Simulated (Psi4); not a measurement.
**C2H3B− (SMILES [BH2-]C#C): UB2PLYP/def2-TZVPD (density fitting, density fitting for correlation, sweep point 8)**

What is the vertical ionisation energy of C2H3B− at UB2PLYP/def2-TZVPD (density fitting, density fitting for correlation, sweep point 8)? 

Program for the calculation: Psi4 1.11.

### Step 1. The system as given

C2H3B−: 6 atoms, total charge -1, spin state doublet. As SMILES, `[BH2-]C#C`. The coordinates come from a GFN2-xTB relaxation.

Bond lengths: B1–C2 1.464 Å, C2–C3 1.247 Å, B1–H4 1.219 Å, B1–H5 1.219 Å, C3–H6 1.080 Å. Angles: B1–C2–C3 169.0°, C2–B1–H4 121.8°, C2–B1–H5 121.8°, C2–C3–H6 143.4°, H4–B1–H5 116.4°.

### Step 2. The energy at UB2PLYP/def2-TZVPD (density fitting, density fitting for correlation, sweep point 8)

File c2h3b.py:

```python
import psi4

psi4.set_memory(1600000000)
psi4.set_num_threads(1)
psi4.core.set_output_file('output.dat', False)

geom = psi4.geometry("""
-1 2
B     -1.49654971     0.92759097    -1.06365125
C      0.52706351    -0.32301089     0.34948595
C      2.48995983    -1.33397657     1.17525847
H     -3.07280806    -0.27058988    -2.24178210
H     -1.75691617     3.21601151    -1.04292095
H      3.30925059    -2.21604403     2.82362878
units au
symmetry c1
""")

psi4.set_options({
    'reference': 'uks',
    'puream': True,
    'scf_type': 'df',
    'num_frozen_docc': 3,
    'dft_radial_points': 250,
    'dft_spherical_points': 1202,
    'maxiter': 150,
})

e = psi4.energy('b2plyp/def2-TZVPD', molecule=geom)
print(f'total energy {e:.8f} hartree = {e * 27.211386:.5f} eV')
for k, v in sorted(psi4.core.scalar_variables().items()):
    print(f'{k:45s} {v:18.10f}')
```

Command:

```sh
$ python c2h3b.py
```

output.dat:

```text
[...]
  Running in c1 symmetry.
[...]
  Nuclear repulsion =   46.447729660170218
[...]
  Multiplicity = 2
[...]
  Nalpha       = 11
  Nbeta        = 10
[...]
    Number of basis functions: 138
[...]
   @DF-UKS iter   1:  -102.30214536438504   -7.50708e-01   4.81753e-03 ADIIS/DIIS
[...]
   @DF-UKS iter  11:  -102.58691682625320   -8.33211e-07   8.93319e-07 DIIS
[...]
   @S^2 Observed:                7.874404676E-01
[...]
    Orbital Energies [Eh]
    ---------------------
    Alpha Occupied:
       1A    -10.399047     2A    -10.392578     3A     -6.854472
       4A     -0.646653     5A     -0.447600     6A     -0.357451
       7A     -0.236093     8A     -0.198349     9A     -0.157275
      10A     -0.101264    11A      0.012476
    Alpha Virtual:
      12A      0.153417    13A      0.185585    14A      0.220425
      15A      0.237627    16A      0.248200    17A      0.266924
      18A      0.275869    19A      0.278375    20A      0.281990
      21A      0.290425    22A      0.292263    23A      0.317565
      24A      0.328987    25A      0.378463    26A      0.390709
[...]
  @DF-UKS Final Energy:  -102.58691682625320
   => Energetics <=
    Nuclear Repulsion Energy =             46.4477296601702179
    One-Electron Energy =                -233.0380435979641334
    Two-Electron Energy =                  91.7346432266143950
    DFT Exchange-Correlation Energy =      -7.7312461150736747
    Empirical Dispersion Energy =           0.0000000000000000
    VV10 Nonlocal Energy =                  0.0000000000000000
    Total Energy =                       -102.5869168262532014
[...]
 Multipole Moments:
 ------------------------------------------------------------------------------------
     Multipole            Electronic (a.u.)      Nuclear  (a.u.)        Total (a.u.)
 ------------------------------------------------------------------------------------
 L = 1.  Multiply by 2.5417464519 to convert [e a0] to [Debye]
 Dipole X            :          1.0508658           -0.4696363            0.5812295
 Dipole Y            :         -0.5552825            0.1248444           -0.4304381
 Dipole Z            :          0.4630127            0.1497082            0.6127209
 Magnitude           :                                                    0.9479091
[...]
```

The script printed:

```text
total energy -102.72678061 hartree = -2795.33808 eV
B2PLYP DOUBLE-HYBRID CORRECTION ENERGY             -0.1398637817
B2PLYP TOTAL ENERGY                              -102.7267806079
CURRENT ENERGY                                   -102.7267806079
CURRENT REFERENCE ENERGY                         -102.5869168263
DD SOLVATION ENERGY                                 0.0000000000
DFT FUNCTIONAL TOTAL ENERGY                      -102.5869168263
DFT TOTAL ENERGY                                 -102.7267806079
DFT VV10 ENERGY                                     0.0000000000
DFT XC ENERGY                                      -7.7312461151
DOUBLE-HYBRID CORRECTION ENERGY                    -0.1398637817
GRID ELECTRONS ALPHA                               10.9999999993
GRID ELECTRONS BETA                                 9.9999999997
GRID ELECTRONS TOTAL                               20.9999999991
NUCLEAR REPULSION ENERGY                           46.4477296602
ONE-ELECTRON ENERGY                              -233.0380435980
PCM POLARIZATION ENERGY                             0.0000000000
PE ENERGY                                           0.0000000000
SCF ITERATION ENERGY                             -102.5869168263
SCF ITERATIONS                                     11.0000000000
SCF TOTAL ENERGY                                 -102.5869168263
TWO-ELECTRON ENERGY                                91.7346432266
XC GRID RADIAL POINTS                             250.0000000000
XC GRID SPHERICAL POINTS                         1202.0000000000
XC GRID TOTAL POINTS                          1727256.0000000000
```

It took 1.9 min on 1 thread of Intel Xeon 6975P-C (Granite Rapids), shared host; peak memory 1.4 GiB.

### Step 3. Singlet neutral C2H3B at the same level

File c2h3b.py:

```python
import psi4

psi4.set_memory(1600000000)
psi4.set_num_threads(1)
psi4.set_output_file('run.log', False)

molecule = psi4.geometry("""
B     -1.49654971     0.92759097    -1.06365125
C      0.52706351    -0.32301089     0.34948595
C      2.48995983    -1.33397657     1.17525847
H     -3.07280806    -0.27058988    -2.24178210
H     -1.75691617     3.21601151    -1.04292095
H      3.30925059    -2.21604403     2.82362878
units bohr
symmetry c1
""")

psi4.set_options({
    'basis': 'def2-TZVPD',
    'puream': True,
    'scf_type': 'df',
    'num_frozen_docc': 3,
    'dft_radial_points': 250,
    'dft_spherical_points': 1202,
})

e, wfn = psi4.energy('B2PLYP', return_wfn=True)
print(f'B2PLYP energy: {e:.10f} Eh')
```

Command:

```sh
$ python c2h3b.py
```

run.log:

```text
[...]
  Running in c1 symmetry.
[...]
  Nuclear repulsion =   46.447729660170218
[...]
  Multiplicity = 1
[...]
  Nalpha       = 10
  Nbeta        = 10
[...]
    Number of basis functions: 138
[...]
   @DF-RKS iter   1:  -102.43077817096089   -8.79341e-01   3.58267e-03 ADIIS/DIIS
[...]
   @DF-RKS iter   8:  -102.56452082645013   -6.45148e-08   4.35995e-07 DIIS
[...]
    Orbital Energies [Eh]
    ---------------------
    Doubly Occupied:
       1A    -10.650420     2A    -10.628077     3A     -7.130261
       4A     -0.878295     5A     -0.679978     6A     -0.585805
       7A     -0.475889     8A     -0.435444     9A     -0.361185
      10A     -0.328381
[...]
  @DF-RKS Final Energy:  -102.56452082645013
   => Energetics <=
    Nuclear Repulsion Energy =             46.4477296601702179
    One-Electron Energy =                -228.2300976563784616
    Two-Electron Energy =                  86.8315890982865426
    DFT Exchange-Correlation Energy =      -7.6137419285284231
    Empirical Dispersion Energy =           0.0000000000000000
    VV10 Nonlocal Energy =                  0.0000000000000000
    Total Energy =                       -102.5645208264501349
[...]
 Multipole Moments:
 ------------------------------------------------------------------------------------
     Multipole            Electronic (a.u.)      Nuclear  (a.u.)        Total (a.u.)
 ------------------------------------------------------------------------------------
 L = 1.  Multiply by 2.5417464519 to convert [e a0] to [Debye]
 Dipole X            :          0.6111651           -0.4696363            0.1415288
 Dipole Y            :         -0.2702281            0.1248444           -0.1453837
 Dipole Z            :          0.1143798            0.1497082            0.2640881
 Magnitude           :                                                    0.3330305
[...]
```

The script printed:

```text
B2PLYP energy: -102.7011656091 Eh
```

Wall time 56 s (1 thread of Intel Xeon 6975P-C (Granite Rapids), shared host); peak memory 1.4 GiB.

### Step 4. Outcome

At UB2PLYP/def2-TZVPD (density fitting, density fitting for correlation, sweep point 8), 3 core orbitals frozen:

| quantity | value |
| --- | --- |
| doublet C2H3B−: total energy | -102.72678 Eh |
| doublet C2H3B−: HOMO energy (SCF part's orbitals) (highest over α and β) | 0.34 eV |
| doublet C2H3B−: LUMO energy (SCF part's orbitals) (lowest over α and β) | 4.17 eV |
| doublet C2H3B−: ⟨S²⟩ | 0.787 |
| singlet neutral C2H3B: total energy | -102.70117 Eh |
| singlet neutral C2H3B: HOMO energy (SCF part's orbitals) | -8.94 eV |
| singlet neutral C2H3B: LUMO energy (SCF part's orbitals) | -1.55 eV |
| singlet neutral C2H3B: HOMO–LUMO gap (SCF part's orbitals) | 7.39 eV |
| vertical ionisation energy (to the singlet neutral) | 0.697 eV |

**Reading.** The vertical ionisation energy comes to 0.70 eV (16.1 kcal/mol). Only the singlet of the ionised species was computed; a triplet could lie lower. The HOMO (doublet C2H3B−) lies at positive energy, 0.34 eV; only total energies tell whether the electron is bound.
